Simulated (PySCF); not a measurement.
**Calibrating a computed proton affinity (−ΔH)**

These are calculated values, ωB97X-D3(BJ)/def2-TZVP in PySCF (grid level 2) at geometries from PBE0-D3(BJ)/def2-SVP. Thermal corrections: PBE0-D3(BJ)/def2-SVP frequencies, unscaled, ideal gas at 298.15 K and 1 bar, quasi-RRHO entropy.

```json
{"molecule": "cyanoacetylene, `C#CC#N` (C3HN)", "computed / kJ/mol": "760", "measured / kJ/mol": "751"}
{"molecule": "acrylonitrile, `C=CC#N` (C3H3N)", "computed / kJ/mol": "800", "measured / kJ/mol": "784"}
{"molecule": "`CC(C)C#N` (C4H7N)", "computed / kJ/mol": "816", "measured / kJ/mol": "?"}
{"molecule": "`CC=N` (C2H5N)", "computed / kJ/mol": "926", "measured / kJ/mol": "885"}
{"molecule": "`CCNC` (C3H9N)", "computed / kJ/mol": "952", "measured / kJ/mol": "942"}
{"molecule": "piperidine, `C1CCNCC1` (C5H11N)", "computed / kJ/mol": "967", "measured / kJ/mol": "954"}
{"molecule": "1-methylimidazole, `Cn1ccnc1` (C4H6N2)", "computed / kJ/mol": "978", "measured / kJ/mol": "960"}
{"molecule": "2-methylimidazole, `Cc1ncc[nH]1` (C4H6N2)", "computed / kJ/mol": "982", "measured / kJ/mol": "963"}
```

Task: Fit a straight line to the complete rows and predict the measured value of isobutyronitrile, `CC(C)C#N` (C4H7N).

Result: measured = 7.4 + 0.972·computed (7 points, rms 10 kJ/mol, correlation 0.993). At 816 this gives 801 kJ/mol; the measured value is 804 kJ/mol, so the fit is off by 3.

Measured values: NIST Chemistry WebBook, evaluated or the median of agreeing entries.

ethanimine: the gap is larger than usual, and may come from another state, site, conformer or species, from the functional or basis, or from an outlying measurement.

(isobutyronitrile) Hardware: 1 thread of Arm Neoverse V2, shared with other jobs. Command: `OMP_NUM_THREADS=1 python redox_run.py task.json out`. Structures, frequencies and single points: 5 min.
